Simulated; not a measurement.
Bonds to the group Y in adamantane-like cage (HSn)3(YSn)O6. Gas-phase values, no solvent. Each species was relaxed from one start; no search for lower structures was made at this level. In the def2 sets, heavy atoms carry core potentials. Strings in code marks are SMILES.

Quantity: electronic energy of homolysis of the metal–ligand bond (relaxed doublet parts, no counterpoise, zero-point or spin–orbit term), in kcal/mol. In def2-SVP and cc-pVDZ the basis set superposition error makes bonds too strong.

A: phenyl: adamantane-like cage (HSn)3(phenylSn)O6
B: but-3-enyl: adamantane-like cage (HSn)3(but-3-enylSn)O6
C: cyclopentyl: adamantane-like cage (HSn)3(cyclopentylSn)O6
D: benzyl: adamantane-like cage (HSn)3(benzylSn)O6
E: isopropyl: adamantane-like cage (HSn)3(isopropylSn)O6
F: 2,2,2-trifluoroethyl: adamantane-like cage (HSn)3(2,2,2-trifluoroethylSn)O6

### Question
Put the candidates in order of electronic energy of homolysis of the metal–ligand bond (relaxed doublet parts, no counterpoise, zero-point or spin–orbit term), lowest first, for CAM-B3LYP-D3(BJ)/def2-SVP // B3LYP-D3(BJ)/def2-SVP.

### Answer
D (58.9 kcal/mol), C (64.2 kcal/mol), E (65.1 kcal/mol), B (69.5 kcal/mol), F (71.4 kcal/mol), A (80.4 kcal/mol)
